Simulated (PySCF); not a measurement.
Caution: the highest occupied level lies above zero, so the state may not be bound.

B3LYP has the VWN-RPA correlation part, as in Gaussian. 

```xyz
8

C     -0.7683     0.1019    -0.0146
C      0.7756    -0.0930     0.0131
O      1.4740     1.0269    -0.1754
H     -1.0682     0.5229    -0.9808
H     -1.0627     0.8134     0.7652
H     -1.3064    -0.8472     0.1450
H      0.9807    -0.6168     0.9998
H      0.9753    -0.9082    -0.7522
```

Charge -1, multiplicity 1.

Problem. Give the Mulliken and meta-Löwdin atomic charges from B3LYP-D3(BJ)/def2-TZVPD in PySCF.

Solution. 
```csv
atom,Mulliken (e),meta-Löwdin (e)
C1,-0.93,-0.36
C2,-0.22,0.06
O3,-0.89,-0.85
H4,0.21,0.07
H5,0.21,0.07
H6,0.31,0.05
H7,0.15,-0.02
H8,0.15,-0.02
```
